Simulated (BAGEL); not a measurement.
# C4H6O2 (gamma-butyrolactone): a chain of runs

We compute the energy (HF/def2-SVP), then the energy (NEVPT2(2,2)/def2-SVP) of C4H6O2 (gamma-butyrolactone). 

The results are computed with BAGEL 1.2.2.

1 further run of the same task is left out (set aside as unsound or not needed).

## Step 1: The molecule

C4H6O2 has 12 atoms, charge 0, and is taken as a singlet. As SMILES, `O=C1CCCO1`. The C3–H8 distance was set to 3.048 Å, away from the relaxed value. At this shape a bond of the SMILES string is far longer than usual.

Bond lengths: O1–C2 1.192 Å, C2–C3 1.514 Å, C3–C4 1.519 Å, C4–C5 1.524 Å, C2–O6 1.353 Å, C5–O6 1.428 Å, C3–H7 1.095 Å, C4–H9 1.092 Å, C4–H10 1.090 Å, C5–H11 1.095 Å, C5–H12 1.090 Å. Some angles: O1–C2–C3 128.5°, O1–C2–O6 122.4°, C3–C2–O6 109.1°, C2–C3–C4 103.5°, C3–C4–C5 101.7°, C4–C5–O6 105.6°, C2–O6–C5 110.9°, C2–C3–H7 107.4°, C4–C3–H7 112.2°, C3–C4–H9 110.4°.

## Step 2: A single-point energy at HF/def2-SVP (density fitting with svp-jkfit) (run 1)

input.json

```json
{ "bagel" : [

{
  "title" : "molecule",
  "basis" : "svp",
  "df_basis" : "svp-jkfit",
  "angstrom" : "true",
  "geometry" : [
    { "atom" : "O", "xyz" : [   -2.489928,   -1.189308,    0.487170 ] },
    { "atom" : "C", "xyz" : [   -1.916598,   -0.871008,   -0.508350 ] },
    { "atom" : "C", "xyz" : [   -0.436668,   -0.961558,   -0.814190 ] },
    { "atom" : "C", "xyz" : [   -0.266718,   -0.047838,   -2.015400 ] },
    { "atom" : "C", "xyz" : [   -1.647698,   -0.121558,   -2.656250 ] },
    { "atom" : "O", "xyz" : [   -2.559038,   -0.355518,   -1.581520 ] },
    { "atom" : "H", "xyz" : [   -0.214768,   -2.006348,   -1.054230 ] },
    { "atom" : "H", "xyz" : [    1.196220,   -0.211880,    1.647420 ] },
    { "atom" : "H", "xyz" : [   -0.057778,    0.973672,   -1.689670 ] },
    { "atom" : "H", "xyz" : [    0.524152,   -0.353938,   -2.699910 ] },
    { "atom" : "H", "xyz" : [   -1.726008,   -0.952738,   -3.364540 ] },
    { "atom" : "H", "xyz" : [   -1.952068,    0.796692,   -3.157720 ] }
  ]
},
{ "title" : "hf" },
{ "title" : "print", "file" : "orbitals.molden", "orbitals" : "true" }

]}
```

Launch:

```console
$ BAGEL_NUM_THREADS=1 BAGEL input.json > input.out
```

The log of the run:

```text
* using 1 threads per process

  ===============================================================
  ===============================================================

  *** Geometry ***

  { "atom" : "O", "xyz" : [     -4.705282,     -2.247466,      0.920618 ] },
  { "atom" : "C", "xyz" : [     -3.621845,     -1.645967,     -0.960642 ] },
  { "atom" : "C", "xyz" : [     -0.825183,     -1.817081,     -1.538596 ] },
  { "atom" : "C", "xyz" : [     -0.504024,     -0.090401,     -3.808554 ] },
  { "atom" : "C", "xyz" : [     -3.113698,     -0.229711,     -5.019585 ] },
  { "atom" : "O", "xyz" : [     -4.835881,     -0.671832,     -2.988640 ] },
  { "atom" : "H", "xyz" : [     -0.405853,     -3.791448,     -1.992206 ] },
  { "atom" : "H", "xyz" : [      2.260528,     -0.400395,      3.113173 ] },
  { "atom" : "H", "xyz" : [     -0.109185,      1.839973,     -3.193014 ] },
  { "atom" : "H", "xyz" : [      0.990504,     -0.668846,     -5.102090 ] },
  { "atom" : "H", "xyz" : [     -3.261682,     -1.800414,     -6.358059 ] },
  { "atom" : "H", "xyz" : [     -3.688874,      1.505530,     -5.967226 ] },

  Number of auxiliary basis functions:      562

  Since a DF basis is specified, we compute 2- and 3-index integrals:
    o Being stored without compression. Storage requirement is 0.058 GB

  Number of basis functions:      114
  Number of electrons      :       46

    * METHOD: MOLECULE                             0.37

  *** RHF ***

  === Nuclear Repulsion ===
   237.1736444066

      * DIIS with orbital gradients will be used.

  === RHF iteration (svp) ===
      0       -303.79764068          0.01542736           0.14
      1       -303.93894859          0.01413991           0.14
      2       -304.17576083          0.00306264           0.14
      3       -304.18513559          0.00231462           0.14
      4       -304.19066442          0.00036552           0.14
      5       -304.19093375          0.00020718           0.14
      6       -304.19100941          0.00008973           0.14
      7       -304.19103262          0.00002804           0.14
      8       -304.19103474          0.00001542           0.14
      9       -304.19103512          0.00001045           0.14
     10       -304.19103535          0.00000528           0.14
     11       -304.19103541          0.00000167           0.14
     12       -304.19103542          0.00000104           0.14
     13       -304.19103542          0.00000051           0.14
     14       -304.19103542          0.00000022           0.13
     15       -304.19103542          0.00000013           0.14
     16       -304.19103542          0.00000009           0.14
     17       -304.19103542          0.00000003           0.14
     18       -304.19103542          0.00000001           0.14
     19       -304.19103542          0.00000001           0.14
    * SCF iteration converged.

    * Permanent dipole moment:
           (   -0.879248,    -0.192966,     2.181434) a.u.

    * METHOD: HF                                   3.01

    * METHOD: PRINT                                0.02

  ===============================================================
```

Wall time 3.6 s (1 thread of Arm Neoverse V2, shared host); peak memory 0.19 GiB.

## Step 3: The energy at NEVPT2(2,2)/def2-SVP (density fitting with svp-jkfit) (run 2)

nevpt2.json

```json
{ "bagel" : [

{
  "title" : "molecule",
  "basis" : "svp",
  "df_basis" : "svp-jkfit",
  "angstrom" : true,
  "geometry" : [
    { "atom" : "O", "xyz" : [   -2.489928,   -1.189308,    0.487170 ] },
    { "atom" : "C", "xyz" : [   -1.916598,   -0.871008,   -0.508350 ] },
    { "atom" : "C", "xyz" : [   -0.436668,   -0.961558,   -0.814190 ] },
    { "atom" : "C", "xyz" : [   -0.266718,   -0.047838,   -2.015400 ] },
    { "atom" : "C", "xyz" : [   -1.647698,   -0.121558,   -2.656250 ] },
    { "atom" : "O", "xyz" : [   -2.559038,   -0.355518,   -1.581520 ] },
    { "atom" : "H", "xyz" : [   -0.214768,   -2.006348,   -1.054230 ] },
    { "atom" : "H", "xyz" : [    1.196220,   -0.211880,    1.647420 ] },
    { "atom" : "H", "xyz" : [   -0.057778,    0.973672,   -1.689670 ] },
    { "atom" : "H", "xyz" : [    0.524152,   -0.353938,   -2.699910 ] },
    { "atom" : "H", "xyz" : [   -1.726008,   -0.952738,   -3.364540 ] },
    { "atom" : "H", "xyz" : [   -1.952068,    0.796692,   -3.157720 ] }
  ]
},
{ "title" : "hf", "charge" : 0 },
{
  "title" : "nevpt2",
  "nstate" : 1,
  "nact" : 2,
  "nclosed" : 22,
  "charge" : 0,
  "active" : [23, 24],
  "maxiter" : 200,
  "natocc" : true,
  "ncore" : 6
},
{ "title" : "print", "file" : "orbitals.molden", "orbitals" : true }

]}
```

Launch:

```console
$ BAGEL_NUM_THREADS=1 BAGEL nevpt2.json > nevpt2.out
```

The log of the run:

```text
* using 1 threads per process

  ===============================================================
  ===============================================================

  *** Geometry ***

  { "atom" : "O", "xyz" : [     -4.705282,     -2.247466,      0.920618 ] },
  { "atom" : "C", "xyz" : [     -3.621845,     -1.645967,     -0.960642 ] },
  { "atom" : "C", "xyz" : [     -0.825183,     -1.817081,     -1.538596 ] },
[... 8 lines of this table left out ...]
  { "atom" : "H", "xyz" : [     -3.688874,      1.505530,     -5.967226 ] },

  Number of auxiliary basis functions:      562

  Since a DF basis is specified, we compute 2- and 3-index integrals:
    o Being stored without compression. Storage requirement is 0.058 GB

  Number of basis functions:      114
  Number of electrons      :       46

    * METHOD: MOLECULE                             0.37

  *** RHF ***

[... 11 lines left out ...]
    * SCF iteration converged.
[... 1 line left out ...]
    * Permanent dipole moment:
[... 22 lines left out ...]
      0  0      -304.29826279     5.46e-03      0.04

      1  0      -304.32565231     5.08e-04      0.79
[... 13 lines of this table left out ...]
      8  0      -304.32584331     4.58e-09      0.61

    * Second-order optimization converged. *

     guess   0:   closed 1.                   open ..

  === FCI iteration ===

      0  0      -304.17024524     1.02e-01      0.00
      1  0      -304.32570141     3.82e-03      0.00
      2  0 *    -304.32584331     1.11e-16      0.00

     * ci vector, state   0, <S^2> = 0.0000
       2.     0.7944243629
       .2    -0.6073630971

  === DF-NEVPT2 calculation ===

    * 3-index integral transformation done
    * assembly done

      NEVPT2 correlation energy:   -0.8669455909      0.50

          (+0)     -0.8146904739
          (+0)'    -0.0062561257
          (+1)     -0.0124007927
          (+1)'    -0.0000000000
          (+2)     -0.0000401620
          (-1)     -0.0333703106
          (-1)'     0.0000000000
          (-2)     -0.0001877260

      NEVPT2 total energy:       -305.1927889049

    * METHOD: NEVPT2                               7.37

    * METHOD: PRINT                                0.02

  ===============================================================
```

Wall time 11 s (1 thread of Arm Neoverse V2, shared host); peak memory 0.19 GiB.

## Step 4: Summary of results

| quantity | value |
| --- | --- |
| run 1, HF/def2-SVP: total energy | -304.19104 Eh |
| run 1, HF/def2-SVP: dipole moment | 6.00 D |
| run 1, HF/def2-SVP: HOMO energy | -8.34 eV |
| run 1, HF/def2-SVP: LUMO energy | -1.86 eV |
| run 1, HF/def2-SVP: HOMO–LUMO gap | 6.47 eV |
| run 2, NEVPT2(2,2)/def2-SVP: total energy | -305.19279 Eh |

**Reading.** One bond (run 1, HF/def2-SVP) is far stretched, which a spin-restricted single reference describes badly; a broken-symmetry solution may lie lower.
